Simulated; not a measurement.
Turn this script for the DFT code, driven from Python into the input file that the command-line program reads.

Notebook, run cell by cell (the value of a cell's last expression is shown):

```python
import dft
import numpy as np
from rdkit import Chem
from rdkit.Chem import AllChem

# start geometry from RDKit
rd = Chem.AddHs(Chem.MolFromSmiles("C#CC#CC=C"))
AllChem.EmbedMolecule(rd, randomSeed=242)
AllChem.UFFOptimizeMolecule(rd)
molecule = dft.Crystal.molecule()
for atom, xyz in zip(rd.GetAtoms(), rd.GetConformer().GetPositions()):
    molecule = molecule.atom(atom.GetSymbol(), xyz.round(5).tolist())
```

```python
calc = molecule.calculation()
calc = calc.basis(gaussian="6-31G*")
calc = calc.functional("cam_b3lyp")
symbols = [site.symbol for site in molecule.cartesian_sites]
start = np.array([site.position_ang for site in molecule.cartesian_sites], dtype=float)
report = calc.relax(force_tolerance=0.005, max_steps=100).run(threads=1).report
end = np.array(report["positions_ang"])
```

    

```python
print("reference energy %16.6f eV" % report["reference_energy_ev"])
print("total energy     %16.6f eV" % report["free_energy_ev"])
print("occupied (up, down):", report["n_occupied"], " virtual:", report["n_virtual"], " frozen:", report["n_frozen"])
```

    reference energy     -6278.850420 eV
    total energy         -6278.850420 eV
    occupied (up, down): [20, 20]  virtual: [78, 78]  frozen: 0

```python
print("bond        before    after (A)")
for i, j in [(0, 1), (0, 6), (1, 2), (2, 3), (3, 4), (4, 5), (4, 7), (5, 8), (5, 9)]:
    d0, d1 = (np.linalg.norm(xyz[i] - xyz[j]) for xyz in (start, end))
    print(f"{symbols[i]}{i}-{symbols[j]}{j}".ljust(10), f"{d0:8.4f} {d1:8.4f}")
```

    bond        before    after (A)
    C0-C1        1.2053   1.2059
    C0-H6        1.0583   1.0664
    C1-C2        1.4117   1.3726
    C2-C3        1.2055   1.2105
    C3-C4        1.4380   1.4229
    C4-C5        1.3283   1.3346
    C4-H7        1.0823   1.0881
    C5-H8        1.0822   1.0845
    C5-H9        1.0835   1.0848

`input.yaml`:
```yaml
crystal:
  periodic: [false, false, false]
  atoms:
    - { symbol: C, position_ang: [3.60982, -0.26144, 0.11568] }
    - { symbol: C, position_ang: [2.40494, -0.28811, 0.13222] }
    - { symbol: C, position_ang: [0.99372, -0.31929, 0.15159] }
    - { symbol: C, position_ang: [-0.21138, -0.34562, 0.16811] }
    - { symbol: C, position_ang: [-1.64886, -0.37784, 0.18787] }
    - { symbol: C, position_ang: [-2.35543, 0.74553, 0.13055] }
    - { symbol: H, position_ang: [4.6678, -0.23802, 0.10116] }
    - { symbol: H, position_ang: [-2.15593, -1.33191, 0.25032] }
    - { symbol: H, position_ang: [-3.43682, 0.70558, 0.14635] }
    - { symbol: H, position_ang: [-1.86785, 1.71112, 0.06767] }
basis:
  gaussian:
    orbitals: "6-31G*"
hamiltonian:
  xc: cam_b3lyp
relax:
  f_tol: 0.005
  max_steps: 100
```

Total energies depend on the basis set; only differences at equal settings carry meaning. The end point is the stationary point reached from this start; no frequency run checks that it is a minimum, and the basis set is modest. Hardware and time: 56 s on 1 thread of Arm Neoverse V2, on a shared host, peak memory 0.35 GiB.

(Lines on the test bed's own set-up are left out of the output.)
